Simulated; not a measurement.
Abridged output of a molecular run:

```
Functional definition: HF
2101 factors; integrals over basis functions are off by at most 8.7e-4 eV
mean field evaluation 1: about -5857.7516 eV, gradient 2.2e1 eV
mean field evaluation 2: about -5857.7535 eV, gradient 2.2e1 eV
mean field evaluation 4: about -5860.4978 eV, gradient 3.3e0 eV
mean field evaluation 8: about -5860.6537 eV, gradient 5.6e-1 eV
mean field evaluation 16: about -5860.7092 eV, gradient 2.8e-6 eV
mean field -5860.70923712 eV, -215.3770919328 hartree, gradient 2.8e-6 eV, S^2 0.929280; 0 other end points of the search recorded, 0 dependent functions left out
4 core orbitals not correlated: weight in the atoms' cores, before any rotation towards them, 1.000 or more for the frozen orbitals, at most 0.000 for the correlated occupied ones
reference -5860.70923712 eV, -215.3770919328 hartree; 12, 11 occupied and 332, 333 virtual orbitals, 2101 factors
second order -20.32842945 eV of doubles, -0.00000000 eV of singles
cycle   1  -20.46967551 eV  change   -1.4e-1 eV  update   1.0e-1
cycle   2  -20.99010226 eV  change   -5.2e-1 eV  update   4.2e-2
cycle   3  -21.17713674 eV  change   -1.9e-1 eV  update   3.1e-2
cycle   4  -21.18947793 eV  change   -1.2e-2 eV  update   1.7e-2
cycle   5  -21.19643377 eV  change   -7.0e-3 eV  update   8.1e-3
cycle   6  -21.20198685 eV  change   -5.6e-3 eV  update   2.8e-3
cycle   7  -21.20206545 eV  change   -7.9e-5 eV  update   1.2e-3
cycle   8  -21.20195657 eV  change    1.1e-4 eV  update   5.2e-4
cycle   9  -21.20232966 eV  change   -3.7e-4 eV  update   2.5e-4
cycle  10  -21.20225179 eV  change    7.8e-5 eV  update   1.3e-4
cycle  11  -21.20232607 eV  change   -7.4e-5 eV  update   5.7e-5
cycle  12  -21.20237943 eV  change   -5.3e-5 eV  update   2.3e-5
cycle  13  -21.20239271 eV  change   -1.3e-5 eV  update   1.1e-5
cycle  14  -21.20240390 eV  change   -1.1e-5 eV  update   6.3e-6
perturbative correction -0.86113111 eV, -0.0316459847 hartree
Total energy: -5882.77277214 eV, -216.1879118895 hartree
Checks for a lower state left out: cluster_reference
```

Its atoms:

```xyz
8

C     1.229   -0.185   -0.953
C     0.102    0.263   -0.475
C    -0.544   -0.243    0.773
F    -0.816    0.812    1.627
H     1.867   -0.020   -1.807
H    -0.444    1.052   -1.002
H     0.105   -0.951    1.292
H    -1.499   -0.727    0.543
```

Which basis set was used?
A. def2-TZVPPD
B. cc-pV(D+d)Z
C. def2-SVPD
D. def2-QZVPP

D. It gives 348 functions.

Write the keys of the input that set method, charge and spin (a neutral closed shell needs none for the last two).


```yaml
magnetization: {spin_polarized: true, initial_magnetization: 1}
correlation: {method: ccsd_t}
scf: {omitted_lower_state_checks: [cluster_reference]}
```

Wall times of runs on this molecule (8 atoms): CCSD(T)/def2-TZVPP single point, 14 s on one NVIDIA H100 GPU, with 2 threads; CCSD(T)/def2-SVP single point, 17 s on 2 threads; CCSD(T)/def2-QZVPP single point, 34 s on one NVIDIA H100 GPU, with 2 threads. The processor was AMD EPYC 7R13. The hosts and some GPUs were shared, and the program was a development build.
